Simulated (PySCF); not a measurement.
**What builds the first ionisation energy along the noble gases**

Calculated with PySCF 2.14 from differences of total energies of unrestricted determinants, without spin-orbit coupling. Each column adds one step, in eV (sums use unrounded values): valence MP2, valence CCSD, valence triples, then the next inner shell at CCSD(T) (Ne 1s, Ar 2s 2p, Kr 3s 3p 3d, Xe 4s 4p 4d, Rn 5s 5p 5d). References (NIST) marked * lie between the lowest fine-structure levels; the others compare directly ((s) semi-empirical, (t) theoretical).

| element | UHF | + MP2 | + CCSD | + (T) | + inner shell | sum | reference |
| --- | --- | --- | --- | --- | --- | --- | --- |
| Ne [Ne] → [He] 2s2 2p5 (ANO-RCC-VTZP, spin-free X2C) | 19.656 | 1.936 | -0.269 | 0.059 | 0.009 | 21.391 | 21.597 |
| Ar [Ar] → [Ne] 3s2 3p5 (ANO-RCC-VTZP, spin-free X2C) | 14.543 | 1.151 | -0.184 | 0.048 | -0.003 | 15.555 | 15.819 |
| Kr [Kr] → [Ar] 3d10 4s2 4p5 (ANO-RCC-VTZP, spin-free X2C) | 13.046 | 0.951 | -0.120 | 0.041 | 0.030 | 13.948 | 14.222 |
| Xe [Xe] → [Kr] 4d10 5s2 5p5 (ANO-RCC-VTZP, spin-free X2C) | 11.476 | 0.826 | -0.083 | 0.029 | 0.074 | 12.321 | 12.565 |
| Rn [Rn] → [Xe] 4f14 5d10 6s2 6p5 (ANO-RCC-VTZP, spin-free X2C) | 10.790 | 0.815 | -0.037 | 0.032 | 0.089 | 11.689 | 10.748 * |

What remains against the references is mostly basis incompleteness and, for starred values, spin-orbit coupling.

These are valence bases, so the inner-shell step is incomplete.
